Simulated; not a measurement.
# Molecular dynamics of C3H7NS

The input (input.yaml):

```yaml
crystal:
  periodic: [false, false, false]
  atoms:
    - { symbol: C, position_ang: [-0.966858, 0.459879, 0.772157] }
    - { symbol: C, position_ang: [0.303091, 0.157548, -0.128587] }
    - { symbol: "N", position_ang: [1.327422, 0.581463, 0.82537] }
    - { symbol: C, position_ang: [0.259894, -1.126951, -1.035276] }
    - { symbol: S, position_ang: [0.139881, 0.561481, -1.873685] }
    - { symbol: H, position_ang: [-0.720365, 1.389723, 1.492154] }
    - { symbol: H, position_ang: [-1.817806, 0.745391, 0.062127] }
    - { symbol: H, position_ang: [-1.305702, -0.349067, 1.29102] }
    - { symbol: H, position_ang: [2.047324, 1.24751, 0.496742] }
    - { symbol: H, position_ang: [0.743745, 1.179636, 1.446412] }
    - { symbol: H, position_ang: [-0.918148, -1.631508, -0.955611] }
    - { symbol: H, position_ang: [1.142068, -1.638023, -1.259799] }
magnetization:
  spin_polarized: true
basis:
  gaussian: { orbitals: STO-3G }
hamiltonian:
  xc: b3lyp
  dispersion: d4
md:
  timestep: 0.25
  n_steps: 264
  ensemble: nvt_langevin
  temperature: 400.0
  initial_velocities: maxwell_boltzmann
  seed: 222428
  friction: 0.005
```

Run as:

```bash
$ dft run input.yaml --threads 1 --pin off --max-ram 2048MiB --backend cpu --events-out ev --progress --plain --runs-dir out
```

It goes on from the last frame of an earlier run, with new velocities.

Output, in part (step lines, the closing report, with atoms numbered from 0):

```
md step     0: t =     0.00 fs  T =   366.7 K  F+E_penalty+E_count = -15369.60100136 eV  E_kin = 0.568744 eV  (25 SCF iters)
md step     1: t =     0.25 fs  T =   371.2 K  F+E_penalty+E_count = -15369.63861534 eV  E_kin = 0.575787 eV  (23 SCF iters)
md step     2: t =     0.50 fs  T =   414.6 K  F+E_penalty+E_count = -15369.70765482 eV  E_kin = 0.643093 eV  (23 SCF iters)
md step     3: t =     0.75 fs  T =   472.5 K  F+E_penalty+E_count = -15369.80408299 eV  E_kin = 0.732941 eV  (23 SCF iters)
md step     4: t =     1.00 fs  T =   542.9 K  F+E_penalty+E_count = -15369.92007547 eV  E_kin = 0.842054 eV  (23 SCF iters)
md step     5: t =     1.25 fs  T =   627.9 K  F+E_penalty+E_count = -15370.04363738 eV  E_kin = 0.973880 eV  (23 SCF iters)
md step     6: t =     1.50 fs  T =   695.7 K  F+E_penalty+E_count = -15370.16457535 eV  E_kin = 1.079072 eV  (29 SCF iters)
md step     7: t =     1.75 fs  T =   761.7 K  F+E_penalty+E_count = -15370.27541398 eV  E_kin = 1.181487 eV  (29 SCF iters)
[... lines left out ...]
Total energy: -15370.98568295 eV, -564.8733050202 hartree
Atom 0 at    -0.969715     0.546442     0.827243 Å, force    -0.780117     0.562178    -0.497486 eV/Å
Atom 1 at     0.276826     0.135331    -0.037848 Å, force    -0.161658     1.775950    -0.213367 eV/Å
Atom 2 at     1.500905     0.791166     0.706994 Å, force    -2.163757    -0.826038    -0.517136 eV/Å
Atom 3 at     0.345644    -1.179064    -0.932656 Å, force     0.396784     4.757229     0.709866 eV/Å
Atom 4 at     0.118520     0.498538    -1.855555 Å, force     0.417581    -2.532623     1.082547 eV/Å
Atom 5 at    -1.135061     1.676150     1.007352 Å, force     1.029541    -1.721271    -0.511449 eV/Å
Atom 6 at    -1.895224     0.215293     0.312917 Å, force     0.140783    -0.276093     0.443516 eV/Å
Atom 7 at    -0.840259     0.063711     1.803355 Å, force    -0.408347    -0.087417     0.268537 eV/Å
Atom 8 at     2.242305     0.233662     0.272284 Å, force     2.149390    -0.854383    -0.548145 eV/Å
Atom 9 at     1.575257     1.679687     0.136887 Å, force     0.250295     0.509371     0.154143 eV/Å
Atom 10 at    -0.483167    -1.819365    -0.823078 Å, force    -1.840536    -1.188963    -0.092985 eV/Å
Atom 11 at     1.278155    -1.721494    -0.955482 Å, force     0.970041    -0.117940    -0.278043 eV/Å
Dipole moment:     0.040523    -0.073416    -0.195120 e Å
```

The steps, from the saved trajectory:

```tsv
time (fs)	T (K)	potential energy less start (eV)
0.0	367	0.000
2.0	824	-0.767
4.0	676	-0.473
6.0	920	-0.863
8.0	919	-0.906
10.0	574	-0.363
12.0	1101	-1.190
14.0	949	-1.037
16.0	1063	-1.201
18.0	1040	-1.166
20.0	653	-0.547
22.0	1047	-1.172
24.0	856	-0.900
26.0	895	-1.028
28.0	830	-0.931
30.0	566	-0.501
32.0	910	-0.999
34.0	835	-0.887
36.0	972	-1.101
38.0	897	-1.003
40.0	702	-0.775
42.0	868	-1.077
44.0	777	-0.920
46.0	999	-1.305
48.0	699	-0.866
50.0	655	-0.758
52.0	804	-1.090
54.0	833	-1.068
56.0	1234	-1.622
58.0	883	-1.083
60.0	993	-1.192
62.0	1046	-1.247
64.0	857	-0.973
66.0	1136	-1.384
```

All steps were run. The mean temperature of the second half is 121 % above the set value. A run of 0.066 ps of so small a system gives no equilibrium averages. Limits of this set-up: minimal basis.

The same pairs are bonded in the first frame and the last. Pairs count as bonded within 1.25 times the sum of covalent radii (0.12 Å more for H–H).

Last frame:

```xyz
12
Properties=species:S:1:pos:R:3
C -0.970 0.546 0.827
C 0.277 0.135 -0.038
N 1.501 0.791 0.707
C 0.346 -1.179 -0.933
S 0.118 0.498 -1.856
H -1.135 1.676 1.007
H -1.895 0.215 0.313
H -0.840 0.064 1.803
H 2.242 0.234 0.272
H 1.575 1.680 0.137
H -0.483 -1.819 -0.823
H 1.278 -1.722 -0.956
```

Time of the run: 11 min on 1 CPU thread of a shared host.
